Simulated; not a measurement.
Which method gave which barrier?

Saddle point of C3H9N, closed shell (C₃H₉N (CC(C)N) → C₃H₆ (C=CC) + NH₃; bonds formed: N1–H8; bonds broken: N1–C2, C5–H8), PBE0-D4/def2-TZVP structure:

N1  (-0.344, -1.240, 0.579)
C2  (-0.357, 0.259, 0.067)
C3  (0.140, 0.246, -1.362)
H4  (-1.415, 0.548, 0.106)
C5  (0.567, 0.870, 1.050)
H6  (0.076, 1.388, 1.874)
H7  (1.344, 1.488, 0.603)
H8  (0.545, -0.921, 1.173)
H9  (-0.263, -1.981, -0.120)
H10  (-1.125, -1.440, 1.200)
H11  (0.095, 1.260, -1.761)
H12  (1.186, -0.074, -1.390)
H13  (-0.448, -0.402, -2.017)
(Å)

Basis: def2-TZVPP, with def2-QZVPP for the basis limit; cores frozen in the correlated methods. B3LYP uses VWN-RPA correlation. Extrapolation: Hartree–Fock as exp(−7.88 √X), correlation as X^−2.97. Four methods, as single points on the PBE0-D4 structures, gave these electronic barriers from the start structure: 275.7, 298.3, 321.5, 354.6 kJ/mol.

Problem. The methods were, in alphabetical order, B3LYP-D4, BHLYP-D4, HF, PBE-D4. Which gave which? (Judge from chemistry; the calculation decides.)

Solution. Computed: PBE-D4 275.7; B3LYP-D4 298.3; BHLYP-D4 321.5; HF 354.6 kJ/mol. For comparison, CCSD(T) at an estimated basis limit (MP2 extrapolated from triple and quadruple zeta, plus CCSD(T) − MP2 in triple zeta) gives 306.3 kJ/mol.

The T1 diagnostic stays at or below 0.013.

For scale, one of the runs: CCSD(T)/def2-TZVPP, 250 basis functions, launched by `dft run in.yaml --threads 4 --pin off --events-out ev --progress --plain --max-ram 9574MiB`. The run took 89 s on 4 CPU threads of an Arm Neoverse V2 (shared host), with 5.6 GiB of host memory at its peak.
